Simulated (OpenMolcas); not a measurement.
**C3H5Cl (SMILES C/C=C/Cl), step by step**

Wanted: a series of 8 runs (UHF/cc-pVDZ, CASSCF(4,4)/cc-pVDZ, CASPT2(4,4)/cc-pVDZ, CASPT2[IPEA 0](4,4)/cc-pVDZ, SC-NEVPT2(4,4)/cc-pVDZ, PC-NEVPT2(4,4)/cc-pVDZ, MC-PDFT[tPBE](4,4)/cc-pVDZ, MC-PDFT[ftPBE](4,4)/cc-pVDZ) of C3H5Cl. 

Program for the calculation: OpenMolcas 26.06.

## (1) The structure to begin with

C3H5Cl has 9 atoms, charge 0, and is taken as a singlet. As SMILES, `C/C=C/Cl`. The C2–C3 distance was set to 2.910 Å, away from the relaxed value. At this shape a bond of the SMILES string is far longer than usual.

Bond lengths: C1–C2 1.489 Å, C3–Cl4 1.723 Å, C1–H5 1.094 Å, C1–H6 1.091 Å, C1–H7 1.094 Å, C2–H8 1.086 Å, C3–H9 1.083 Å. Angles: C1–C2–H8 117.8°, C2–C1–H5 110.9°, C2–C1–H6 111.7°, C2–C1–H7 110.9°, Cl4–C3–H9 113.2°, H5–C1–H6 108.2°, H5–C1–H7 106.8°, H6–C1–H7 108.2°.

## (2) A single-point energy at UHF/cc-pVDZ (run 1)

step1.input reads:

```
* C3H5Cl Hartree-Fock

&GATEWAY
 BasLib=$CurrDir
 Coord
 9
 angstrom
 C        0.595531       1.777162      -1.844744
 C        0.501061       0.300762      -1.674174
 C       -0.271700      -0.974230       0.824660
 Cl      -0.380880      -2.682470       1.023190
 H       -0.077979       2.122062      -2.635174
 H        0.341011       2.306452      -0.924854
 H        1.607301       2.071482      -2.139794
 H        0.734431      -0.324478      -2.531364
 H       -0.519780      -0.424080       1.724330
 Basis=cc-pVDZ
 Group=NoSym

&SEWARD

&SCF
 UHF
 Scramble=0.25
 PrOrbitals=1 2
```

The basis set cc-pVDZ is read from a file made from the Basis Set Exchange's data (not shown).

Started as:

```
$ export MOLCAS_MEM=1860
$ pymolcas step1.input > step1.log
```

What it wrote, shortened:

```text
--- Start Module: gateway ---
[...]
--- Stop Module: gateway /rc=_RC_ALL_IS_WELL_ ---
--- Start Module: seward ---
[...]
      Basis functions           85
--- Stop Module: seward /rc=_RC_ALL_IS_WELL_ ---
[...]
--- Start Module: scf ---
[...]
       Convergence after  27 Iterations
[...]
::    Total SCF energy                               -575.7838884260
[...]
      Total spin, S                                     0.8601544283
[...]
      Total electronic charge=   40.000000
      Total            charge=   -0.000000
[...]
      Dipole Moment (debye):
      Origin of the operator (angstrom)=   -0.0174   -0.9836   -0.0409
                   X=  9.9490E-02               Y=  1.6966E+00               Z= -1.6553E-01           Total=  1.7075E+00
      Quadrupole Moment (debye*angstrom):
[...]
--- Stop Module: scf /rc=_RC_ALL_IS_WELL_ ---
[...]
```

Wall time 8.4 s (1 thread of Arm Neoverse V2, shared host); peak memory 0.47 GiB.

## (3) The energy at CASSCF(4,4)/cc-pVDZ (run 2)

step2.input reads:

```
>>> EXPORT MOLCAS_PRINT=2

&GATEWAY
 BasLib=$CurrDir
 Coord
 9
 angstrom
 C        0.595531       1.777162      -1.844744
 C        0.501061       0.300762      -1.674174
 C       -0.271700      -0.974230       0.824660
 Cl      -0.380880      -2.682470       1.023190
 H       -0.077979       2.122062      -2.635174
 H        0.341011       2.306452      -0.924854
 H        1.607301       2.071482      -2.139794
 H        0.734431      -0.324478      -2.531364
 H       -0.519780      -0.424080       1.724330
 Basis=cc-pVDZ
 Group=NoSym

&SEWARD

&RASSCF
 FileOrb=$CurrDir/step1.UnaOrb
 Spin=1
 Nactel=4 0 0
 Inactive=18
 Ras2=4
 OrbListing=Nothing
```

The basis set cc-pVDZ is read from a file made from the Basis Set Exchange's data (not shown).

Started as:

```
$ export MOLCAS_MEM=1860
$ pymolcas step2.input > step2.log
```

What it wrote, shortened:

```text
--- Start Module: gateway ---
[...]
--- Stop Module: gateway /rc=_RC_ALL_IS_WELL_ ---
--- Start Module: seward ---
[...]
      Basis functions           85
--- Stop Module: seward /rc=_RC_ALL_IS_WELL_ ---
[...]
--- Start Module: rasscf ---
[...]
      Number of active orbitals                  4
[...]
      Spin quantum number                      0.0
[...]
      Active orbitals                            4
[...]
      Number of CSFs                            20
[...]
      Number of root(s) required                 1
[...]
      Convergence after 10 iterations
[...]
      printout of CI-coefficients larger than  0.05 for root  1
      energy=    -575.814083
      conf/sym  1111     Coeff  Weight
             6  2020  -0.58818 0.34595
             8  2002   0.50133 0.25133
            12  0220   0.33665 0.11333
            14  0202  -0.30971 0.09592
            15  uudd  -0.43886 0.19260
      Natural orbitals and occupation numbers for root  1
      sym 1:   1.388369   0.612307   1.111698   0.887626
      ************************************************************************************************************************
      *                                                    Final results                                                     *
[...]
::    RASSCF root number  1 Total energy:   -575.81408315
[...]
      Total electronic charge=   40.000000
      Total            charge=   -0.000000
[...]
      Dipole Moment (debye):
      Origin of the operator (angstrom)=   -0.0174   -0.9836   -0.0409
                   X=  1.3693E-01               Y=  1.8283E+00               Z= -2.7986E-01           Total=  1.8546E+00
      Quadrupole Moment (debye*angstrom):
[...]
--- Stop Module: rasscf /rc=_RC_ALL_IS_WELL_ ---
[...]
```

It took 5.7 s on 1 thread of Arm Neoverse V2, shared host; peak memory 0.47 GiB.

Runs 3 to 7 aren't shown in full; the table further down has their settings and results.

## (4) A single-point energy at MC-PDFT[ftPBE](4,4)/cc-pVDZ (run 8)

step8.input reads:

```
>>> EXPORT MOLCAS_PRINT=2

&GATEWAY
 BasLib=$CurrDir
 Coord
 9
 angstrom
 C        0.595531       1.777162      -1.844744
 C        0.501061       0.300762      -1.674174
 C       -0.271700      -0.974230       0.824660
 Cl      -0.380880      -2.682470       1.023190
 H       -0.077979       2.122062      -2.635174
 H        0.341011       2.306452      -0.924854
 H        1.607301       2.071482      -2.139794
 H        0.734431      -0.324478      -2.531364
 H       -0.519780      -0.424080       1.724330
 Basis=cc-pVDZ
 Group=NoSym

&SEWARD

&RASSCF
 FileOrb=$CurrDir/step2.RasOrb
 Spin=1
 Nactel=4 0 0
 Inactive=18
 Ras2=4
 OrbListing=Nothing

&MCPDFT
 KSDFT=FT:PBE
```

The basis set cc-pVDZ is read from a file made from the Basis Set Exchange's data (not shown).

Started as:

```
$ export MOLCAS_MEM=1860
$ pymolcas step8.input > step8.log
```

What it wrote, shortened:

```text
--- Start Module: gateway ---
[...]
--- Stop Module: gateway /rc=_RC_ALL_IS_WELL_ ---
[...]
      Basis functions           85
[...]
--- Start Module: rasscf ---
[...]
      Number of active orbitals                  4
[...]
      Spin quantum number                      0.0
[...]
      Active orbitals                            4
[...]
      Number of CSFs                            20
[...]
      Number of root(s) required                 1
[...]
      Convergence after  4 iterations
[...]
      printout of CI-coefficients larger than  0.05 for root  1
      energy=    -575.814083
      conf/sym  1111     Coeff  Weight
             6  2020  -0.58818 0.34595
             8  2002   0.50133 0.25133
            12  0220   0.33665 0.11333
            14  0202  -0.30971 0.09592
            15  uudd  -0.43886 0.19260
      Natural orbitals and occupation numbers for root  1
      sym 1:   1.388368   0.612307   1.111698   0.887626
      ************************************************************************************************************************
      *                                                    Final results                                                     *
[...]
::    RASSCF root number  1 Total energy:   -575.81408315
[...]
      Total electronic charge=   40.000000
      Total            charge=   -0.000000
[...]
      Dipole Moment (debye):
      Origin of the operator (angstrom)=   -0.0174   -0.9836   -0.0409
                   X=  1.3693E-01               Y=  1.8283E+00               Z= -2.7986E-01           Total=  1.8547E+00
      Quadrupole Moment (debye*angstrom):
[...]
--- Stop Module: rasscf /rc=_RC_ALL_IS_WELL_ ---
[...]
--- Start Module: mcpdft ---
[...]
 ###    WARNING: Deprecation warning: KSDF should be replaced                ###
 ###    with FUNC keyword                                                    ###
 ###############################################################################
[...]
::    MCPDFT root number  1 Total energy:   -576.99388104
--- Stop Module: mcpdft /rc=_RC_ALL_IS_WELL_ ---
[...]
```

Wall time 6 s (1 thread of Arm Neoverse V2, shared host); peak memory 0.47 GiB.

## (5) Overview of the runs

| run | level | scramble | active rule | energy (Eh) | dipole moment (D) of the reference | wall time |
| --- | --- | --- | --- | --- | --- | --- |
| 1 | UHF/cc-pVDZ | 0.25 | – | -575.783888 | 1.71 | 8.4 s |
| 2 | CASSCF(4,4)/cc-pVDZ | – | uhf natural orbitals | -575.814083 | 1.85 | 5.7 s |
| 3 | CASPT2(4,4)/cc-pVDZ | – | uhf natural orbitals | -576.292012 | 1.85 | 5.7 s |
| 4 | CASPT2[IPEA 0](4,4)/cc-pVDZ | – | uhf natural orbitals | -576.302109 | 1.85 | 5.4 s |
| 5 | SC-NEVPT2(4,4)/cc-pVDZ | – | uhf natural orbitals | -576.280256 | 1.85 | 5.1 s |
| 6 | PC-NEVPT2(4,4)/cc-pVDZ | – | uhf natural orbitals | -576.280477 | 1.85 | 5.1 s |
| 7 | MC-PDFT[tPBE](4,4)/cc-pVDZ | – | uhf natural orbitals | -576.845011 | 1.85 | 5.7 s |
| 8 | MC-PDFT[ftPBE](4,4)/cc-pVDZ | – | uhf natural orbitals | -576.993881 | 1.85 | 6 s |

## (6) Summary of results

| quantity | value |
| --- | --- |
| run 8, MC-PDFT[ftPBE](4,4)/cc-pVDZ: total energy | -576.99388 Eh |
| run 8, MC-PDFT[ftPBE](4,4)/cc-pVDZ: dipole moment (CASSCF density) | 1.85 D |

**Reading.** Below the UHF energy at the same shape and in the same basis (cc-pVDZ): CASSCF(4,4) -30.2 mEh; CASPT2(4,4) -508.1 mEh; CASPT2[IPEA 0](4,4) -518.2 mEh; SC-NEVPT2(4,4) -496.4 mEh; PC-NEVPT2(4,4) -496.6 mEh. Active-space methods hold only the correlation inside their space unless a perturbation or CI step follows. Spin contamination of the reference: run 1 ⟨S²⟩ = 1.60. Where it is this large, the reference is a mixture of spin states, and values that rest on it are in doubt. All runs together took 47 s, the longest 8.4 s.
